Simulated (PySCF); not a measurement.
A species of formula C4H7Cl has this rotational fingerprint, computed with PySCF 2.14.0, PBE0-D3(BJ)/def2-SVP geometry optimisation, gas phase:

| Item | Value |
| --- | --- |
| Rotational constants | A = 14673, B = 1475, C = 1422 MHz |
| Dipole components | \|μa\| = 2.02 D, \|μb\| = 1.07 D, \|μc\| = 0.01 D |
| Inertial defect | -21.52 u·Å² |
| κ | -0.99 |

Problem. Which structure is it? (One computed conformer of each.)
A. `C/C=C(\C)Cl`
B. `C/C=C(\Cl)C`
C. `C[C@@H]1C[C@H]1Cl`
D. 1-chloro-2-methylpropene (`CC(C)=CCl`)
E. `[CH3:1]/[CH:2]=[CH:3]/[CH2:4][Cl:5]` with C2–C3–C4–Cl5 117°

Solution. E. It is C/C=C/CCl, a near-prolate asymmetric top, point group C1. The candidates at the same level (rigid rotor, commonest isotopes):

```tsv
SMILES	A (MHz)	B (MHz)	C (MHz)	μa (D)	μb (D)	μc (D)	Δ (u·Å²)	point group	rotor
C/C=C/CCl	14673	1475	1422	2.02	1.07	0.01	-21.52	C1	near-prolate asymmetric top
C/C=C(/C)Cl	4948	3353	2050	0.63	1.37	0.00	-6.32	Cs	asymmetric top
C[C@@H]1C[C@H]1Cl	9839	2234	2001	1.88	0.29	0.31	-24.97	C1	near-prolate asymmetric top
C/C=C(\C)Cl	7356	2413	1859	1.75	0.71	0.00	-6.30	Cs	asymmetric top
CC(C)=CCl	8443	2255	1820	1.83	0.17	0.01	-6.31	near Cs	asymmetric top
```

`CC(C)=CCl` has B 53 % too high; `C/C=C(/C)Cl` has B 127 % too high; `C/C=C(\C)Cl` has B 64 % too high; `C[C@@H]1C[C@H]1Cl` has B 51 % too high. No structure here is proved a minimum.

Run times: 5 timed runs behind this (PBE0-D3(BJ)/def2-SVP geometry optimisation; inputs of 12 atoms) needed 11 to 32 s of wall time each (median 16 s), on one thread of Intel Xeon Platinum 8375C (where recorded). Some hosts were shared, so the times are rough.
